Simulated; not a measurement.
Input file for the program: R-wB97X-V/def2-TZVPPD on CH4O (SMILES CO) with ghost functions, monomers drawn apart or pushed together. Files ending in .json are basis or fitting sets from the Basis Set Exchange.

Input:
```yaml
crystal:
  periodic: [false, false, false]
  atoms:
    - {symbol: C, position_ang: [-0.15652583, 0.48939486, 0.21188033]}
    - {symbol: O, position_ang: [-0.17822663, -0.76300003, 0.90543363]}
    - {symbol: H, position_ang: [-0.03892973, 0.33832945, -0.86339618]}
    - {symbol: H, position_ang: [0.70400718, 1.03688556, 0.58944981]}
    - {symbol: H, position_ang: [-1.06008183, 1.07226993, 0.40661723]}
    - {symbol: H, position_ang: [-0.93561465, -1.27924997, 0.60774502]}
basis:
  gaussian:
    orbitals: def2-TZVPPD.json
    ghost_atoms:
      - {symbol: Br, position_ang: [-0.68495629, 0.04572816, 5.43849749]}
      - {symbol: H, position_ang: [-0.47821800, -0.37645487, 4.05792404]}
hamiltonian:
  xc: {name: wB97X-V}
scf: {lower_state_search: off}
```

The head of its log:

```
WARN dft: RAYON_NUM_THREADS=1 ignored (pool sized by the plan → 1); use --threads N
Functional definition: wB97X-V
these checks for a lower state are left out or cut short: stability, starts, cluster_reference, orbital_swaps, neighbouring_geometries, increment
integrals: 0.16 GiB planned
1060 factors; their error is unknown
integrals: 0.19 GiB planned
290 factors; integrals over basis functions are off by at most 4.2e-5 eV
mean field: 1.19 GiB planned
mean field evaluation 1: about -3146.5533 eV, gradient 3.9e1 eV
mean field evaluation 2: about -3146.7612 eV, gradient 4.0e1 eV
```

Q: Give the final energy of this run.

A: -115.7342 hartree.
